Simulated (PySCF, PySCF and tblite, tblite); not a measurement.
**C4H8OS: a path driven as ring inversion, and NMR exchange**

How fast is ring inversion in C4H8OS (`O=S1CCCC1`), and when do the exchanging lines merge?

Computed with tblite 0.8.0 (tight binding) and PySCF 2.14.0 (DFT, with response routines of our own); each step states its level. Atoms count from 0 throughout.

## 1. The starting structure

14 atoms, charge 0, multiplicity 1; geometry from: force field or distance geometry start.

Bonds of the start (Å): C2–C3 1.52, C2–H6 1.10, C2–H7 1.09, C3–C4 1.51, C3–H8 1.11, C3–H9 1.10, C4–C5 1.51, C4–H10 1.11, C4–H11 1.10, C5–H12 1.09, C5–H13 1.09, O0–S1 1.49, S1–C2 1.84, S1–C5 1.83.

## 2. GFN2-xTB relaxation, start minimum

Job settings and geometry (Å):

```
{"job": {"xc": "GFN2-xTB", "basis": "xTB", "kind": "relax"}, "charge": 0, "multiplicity": 1}
O      1.283500     2.210300    -0.710500
S      0.854600     1.398500     0.467500
C      1.355500    -0.341800     0.133300
C      0.083600    -1.172300     0.177600
C     -1.006200    -0.327000    -0.429100
C     -0.923500     1.010600     0.273200
H      1.793200    -0.362900    -0.873100
H      2.097300    -0.652500     0.867600
H     -0.165400    -1.416900     1.228300
H      0.209200    -2.128700    -0.341100
H     -0.822400    -0.201800    -1.512000
H     -1.998200    -0.780500    -0.316100
H     -1.417100     1.816800    -0.265600
H     -1.344900     0.947900     1.277600
```

Run with:

```bash
$ OMP_NUM_THREADS=1 python ens_run.py task.json out
```

This one command runs the whole study; its stages follow in the order run.

What it wrote:

```text
step      E/eV     max force
  0    -542.66063    1.727
  1    -542.70851    0.718
  2    -542.71523    0.197
  3    -542.71703    0.097
  4    -542.71766    0.068
  5    -542.71826    0.086
  6    -542.71870    0.072
  7    -542.71905    0.044
  8    -542.71934    0.042
  9    -542.71957    0.043
 10    -542.71973    0.039
 11    -542.71982    0.022
 12    -542.71989    0.025
 13    -542.71995    0.019
 14    -542.71999    0.017
 15    -542.72003    0.015
 16    -542.72006    0.015
 17    -542.72008    0.014
 18    -542.72010    0.013
 19    -542.72012    0.012
 20    -542.72014    0.011
 21    -542.72016    0.013
 22    -542.72017    0.011
 23    -542.72019    0.014
 24    -542.72021    0.016
 25    -542.72025    0.019
 26    -542.72029    0.021
 27    -542.72033    0.015
 28    -542.72036    0.016
 29    -542.72039    0.016
 30    -542.72044    0.024
 31    -542.72048    0.025
 32    -542.72053    0.017
 33    -542.72059    0.022
 34    -542.72065    0.025
 35    -542.72072    0.027
 36    -542.72079    0.024
 37    -542.72084    0.016
 38    -542.72087    0.018
 39    -542.72090    0.014
 40    -542.72092    0.011
 41    -542.72092    0.008
 42    -542.72093    0.009
 43    -542.72094    0.009
 44    -542.72095    0.010
 45    -542.72096    0.010
 46    -542.72098    0.013
 47    -542.72100    0.015
 48    -542.72102    0.014
 49    -542.72105    0.013
 50    -542.72107    0.007
 51    -542.72107    0.006
 52    -542.72108    0.006
 53    -542.72109    0.008
 54    -542.72109    0.006
 55    -542.72110    0.006
 56    -542.72110    0.004
 57    -542.72110    0.003
 58    -542.72111    0.003
 59    -542.72111    0.003
 60    -542.72111    0.002
```

Gain 0.060 eV; displacement 0.05 Å root mean square.

## 3. Relaxed scan, ring torsion 1 driven

Job settings and geometry (Å):

```
{"job": {"xc": "GFN2-xTB", "basis": "xTB", "coordinate": [["t", [1, 2, 3, 4], 1.0]], "kind": "drive"}, "charge": 0, "multiplicity": 1}
O      1.233521     2.134662    -0.803764
S      0.872370     1.434147     0.429510
C      1.349396    -0.349490     0.149374
C      0.082849    -1.184796     0.177972
C     -1.007348    -0.316239    -0.439893
C     -0.933226     1.006837     0.294756
H      1.828455    -0.359922    -0.827940
H      2.069031    -0.635632     0.912502
H     -0.184038    -1.429466     1.208485
H      0.214102    -2.118204    -0.371012
H     -0.795321    -0.157067    -1.498961
H     -1.993245    -0.774402    -0.348934
H     -1.431337     1.824598    -0.218813
H     -1.305887     0.924500     1.314553
```

What it wrote:

```text
point  coordinate     E/eV
  0     21.100     -542.70771
  1      7.300     -542.67899
  2     -6.700     -542.65107
  3    -20.600     -542.62647
  4    -34.800     -542.61953
```

The highest point is number 4, 2.0 kcal/mol above the first.

## 4. Nudged elastic band, leg 1

The job, as its differences from that of step 3:

```diff
@@ -1,2 +1,2 @@
-{"job": {"xc": "GFN2-xTB", "basis": "xTB", "coordinate": [["t", [1, 2, 3, 4], 1.0]], "kind": "drive"}, "charge": 0, "multiplicity": 1}
+{"job": {"xc": "GFN2-xTB", "basis": "xTB", "kind": "neb"}, "charge": 0, "multiplicity": 1}
 O      1.233521     2.134662    -0.803764
```

What it wrote:

```text
image   E - E0 / eV
  0       0.0000
  1       0.0243
  2       0.0707
  3       0.1110
  4       0.0895
  5       0.0395
  6       0.0000
```

The highest point is number 3, 2.6 kcal/mol above the first.

## 5. Saddle search, leg 1

Job settings and geometry (Å):

```
{"job": {"xc": "GFN2-xTB", "basis": "xTB", "kind": "saddle"}, "charge": 0, "multiplicity": 1}
O      1.018819     1.443493    -1.542452
S      0.947238     1.441572    -0.082497
C      1.287501    -0.292765     0.462215
C      0.181990    -1.133453    -0.161615
C     -1.083988    -0.261156    -0.292489
C     -0.811264     1.079593     0.365292
H      2.283137    -0.588918     0.144928
H      1.240460    -0.278487     1.549982
H     -0.008257    -2.020978     0.443040
H      0.499699    -1.463048    -1.151130
H     -1.293607    -0.085074    -1.348282
H     -1.955508    -0.746307     0.147910
H     -1.466078     1.871058     0.012253
H     -0.840143     1.034467     1.452843
```

What it wrote:

```text
step      E/eV     max force
  0    -542.61013   0.0531
  1    -542.61726   0.0882
  2    -542.61771   0.1707
  3    -542.61873   0.0291
  4    -542.61890   0.0110
  5    -542.61890   0.0020
lowest wavenumbers (cm-1): -98.6 136.7 293.9 309.2 513.8 569.3
```

Point group Cs; 1 imaginary mode, 99i cm⁻¹, carried by C4, C3, H10, H9. Steps downhill from it reached both ends.

## 6. DFT refinement, start: B3LYP-D3(BJ)/def2-SVP

Job settings and geometry (Å):

```
{"job": {"xc": "B3LYP", "basis": "def2-SVP", "kind": "refine"}, "charge": 0, "multiplicity": 1}
O      1.233521     2.134662    -0.803764
S      0.872370     1.434147     0.429510
C      1.349396    -0.349490     0.149374
C      0.082849    -1.184796     0.177972
C     -1.007348    -0.316239    -0.439893
C     -0.933226     1.006837     0.294756
H      1.828455    -0.359922    -0.827940
H      2.069031    -0.635632     0.912502
H     -0.184038    -1.429466     1.208485
H      0.214102    -2.118204    -0.371012
H     -0.795321    -0.157067    -1.498961
H     -1.993245    -0.774402    -0.348934
H     -1.431337     1.824598    -0.218813
H     -1.305887     0.924500     1.314553
```

What it wrote:

```text
step      E/eV     max force
  0    -17152.49276   2.7751
  1    -17152.60770   0.6061
  2    -17152.62203   0.0995
  3    -17152.62484   0.4249
  4    -17152.62779   0.2461
  5    -17152.63164   0.1162
  6    -17152.63325   0.0775
  7    -17152.63351   0.0566
  8    -17152.63373   0.0220
  9    -17152.63378   0.0272
 10    -17152.63379   0.0054
```

Wall time 1.7 min (1 thread of Intel Xeon Platinum 8559C, shared host); peak memory 0.57 GiB.

The energy fell by 0.141 eV, and the atoms moved 0.22 Å (root mean square).

DFT refinement, saddle of leg 1: B3LYP-D3(BJ)/def2-SVP:

Job settings and geometry (Å):

```
{"job": {"xc": "B3LYP", "basis": "def2-SVP", "kind": "refine"}, "charge": 0, "multiplicity": 1}
O      1.105626     1.522845    -1.475490
S      0.963527     1.445270    -0.023010
C      1.289633    -0.309900     0.459898
C      0.183594    -1.135044    -0.179643
C     -1.099578    -0.282098    -0.257254
C     -0.817533     1.092831     0.328932
H      2.281589    -0.596804     0.121225
H      1.254120    -0.330801     1.547572
H      0.016356    -2.051292     0.388432
H      0.491200    -1.418272    -1.186288
H     -1.395639    -0.167966    -1.300107
H     -1.924796    -0.759053     0.273589
H     -1.431483     1.874497    -0.110518
H     -0.916615     1.115787     1.412664
```

What it wrote:

```text
step      E/eV     max force
  0    -17152.48547   2.7946
  1    -17152.59037   0.2417
  2    -17152.59173   0.0352
  3    -17152.59261   0.0197
  4    -17152.59264   0.0032
```

Run time: 45 s. Hardware: 1 thread of Intel Xeon Platinum 8559C, shared host; peak memory 0.61 GiB.

Gain 0.107 eV; displacement 0.04 Å root mean square.

## 7. Shieldings, start: PBE/pcSseg-1

Job settings and geometry (Å):

```
{"job": {"kind": "nmr", "xc": "PBE", "basis": "pcSseg-1", "pop": false}, "charge": 0, "multiplicity": 1}
O      1.076897     1.916428    -1.198536
S      0.881503     1.482632     0.238709
C      1.356959    -0.338323     0.268924
C      0.086230    -1.187958     0.100930
C     -1.020401    -0.273898    -0.444033
C     -0.910675     1.012011     0.364317
H      2.037155    -0.387049    -0.592706
H      1.920023    -0.550840     1.189470
H     -0.223084    -1.590341     1.079784
H      0.269631    -2.050095    -0.558822
H     -0.833465    -0.034886    -1.503066
H     -2.018096    -0.733760    -0.366545
H     -1.473097     1.868456    -0.032114
H     -1.150257     0.867151     1.431522
```

What it wrote:

```text
coarse grid: 12016 points
cycle   1  E = -629.8232017086  dE =  7.263e-01  |g| = 1.040e+00  |ddm| = 3.481e+00
cycle   2  E = -626.6691143855  dE =  3.154e+00  |g| = 3.456e+00  |ddm| = 8.158e+00
cycle   3  E = -629.9286153681  dE = -3.260e+00  |g| = 6.491e-01  |ddm| = 7.965e+00
cycle   4  E = -630.0181579450  dE = -8.954e-02  |g| = 3.356e-01  |ddm| = 1.092e+00
cycle   5  E = -630.0449410279  dE = -2.678e-02  |g| = 6.063e-02  |ddm| = 3.692e-01
cycle   6  E = -630.0457835337  dE = -8.425e-04  |g| = 2.352e-02  |ddm| = 8.739e-02
cycle   7  E = -630.0459034862  dE = -1.200e-04  |g| = 8.708e-03  |ddm| = 3.062e-02
cycle   8  E = -630.0459178265  dE = -1.434e-05  |g| = 2.964e-03  |ddm| = 8.314e-03
cycle   9  E = -630.0459194604  dE = -1.634e-06  |g| = 1.338e-03  |ddm| = 3.001e-03
final grid: 110768 points
cycle  10  E = -630.1136413938  dE =  2.594e-05  |g| = 2.173e-02  |ddm| = 4.187e-02
cycle  11  E = -630.1129086200  dE =  7.328e-04  |g| = 6.147e-02  |ddm| = 9.152e-02
cycle  12  E = -630.1137311286  dE = -8.225e-04  |g| = 8.723e-03  |ddm| = 7.606e-02
cycle  13  E = -630.1137470248  dE = -1.590e-05  |g| = 1.088e-03  |ddm| = 7.936e-03
cycle  14  E = -630.1137473634  dE = -3.386e-07  |g| = 2.205e-04  |ddm| = 1.882e-03
cycle  15  E = -630.1137473735  dE = -1.005e-08  |g| = 7.036e-05  |ddm| = 2.528e-04
cycle  16  E = -630.1137473746  dE = -1.153e-09  |g| = 1.455e-05  |ddm| = 7.279e-05
cycle  17  E = -630.1137473747  dE = -4.820e-11  |g| = 3.927e-06  |ddm| = 1.658e-05
converged SCF energy = -630.1137473747

GIAO shielding tensors (ppm)
atom      isotropic    diamagn.    paramagn.     s11        s22        s33       span
  0 O      201.971     397.725    -195.754    -33.755    176.434    463.233    496.988
  1 S       94.926    1052.028    -957.102    -56.838     63.452    278.164    335.001
  2 C      112.289     253.447    -141.157     68.057    104.575    164.237     96.180
  3 C      148.880     246.415     -97.535    119.946    156.816    169.879     49.933
  4 C      148.827     248.525     -99.699    113.019    158.361    175.099     62.080
  5 C      116.508     254.225    -137.717     91.807    108.340    149.375     57.568
  6 H       29.062      30.209      -1.147     25.633     27.485     34.068      8.435
  7 H       27.880      29.686      -1.806     24.249     26.893     32.499      8.250
  8 H       29.788      30.234      -0.446     24.641     28.028     36.694     12.053
  9 H       28.727      29.212      -0.485     24.038     26.361     35.783     11.745
 10 H       28.417      30.629      -2.212     24.378     26.634     34.238      9.860
 11 H       29.101      29.582      -0.482     24.005     27.031     36.265     12.260
 12 H       28.512      29.988      -1.476     25.043     26.406     34.087      9.045
 13 H       29.338      30.914      -1.576     25.390     27.490     35.135      9.745
```

Wall time 22 s (1 thread of Intel Xeon Platinum 8559C, shared host); peak memory 0.61 GiB.

This run: HOMO -5.11 eV, LUMO -0.31 eV; dipole 3.88 D.

(Continued in part 2 of 3.)
